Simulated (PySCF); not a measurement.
The scaffold allyl-X carries different groups X. All species are isolated molecules in the gas phase. One relaxed conformer stands for each flexible species; it need not be the lowest. Strings in code marks are SMILES.

Method: PBE-D3(BJ)/def2-TZVP // B3LYP-D3(BJ)/def2-TZVP (PySCF). All candidates: neutral, multiplicity 1. Delta-SCF ions had no search for a lower state. Excitations are Tamm–Dancoff values on a coarser integration grid. The basis has no diffuse functions, so Rydberg states are missing or too high.

| Quantity | Value |
|---|---|
| S1 excitation (TDA) | 5.68 eV |
| vertical ionisation energy (Delta-SCF) | 9.20 eV |
| T1 excitation (TDA) | 4.58 eV |

Problem. Identify which member has these values.
A) `C=CCO` (C–C–C–O torsion -6°, C–C–O–H torsion -58°)
B) `C=CCC` (C–C–C–C torsion 120°)
C) `C=CCO[SiH3]` (C–C–C–O torsion 0°, C–C–O–Si torsion -180°)
D) `C=CCCC` (C–C–C–C torsion -120°, C–C–C–C torsion 65°)

Solution. C, `C=CCO[SiH3]` (C–C–C–O torsion 0°, C–C–O–Si torsion -180°). The others give `C=CCO` (C–C–C–O torsion -6°, C–C–O–H torsion -58°): 5.72 eV, 9.52 eV, 4.57 eV; `C=CCCC` (C–C–C–C torsion -120°, C–C–C–C torsion 65°): 6.87 eV, 9.40 eV, 4.52 eV; `C=CCC` (C–C–C–C torsion 120°): 6.99 eV, 9.58 eV, 4.53 eV
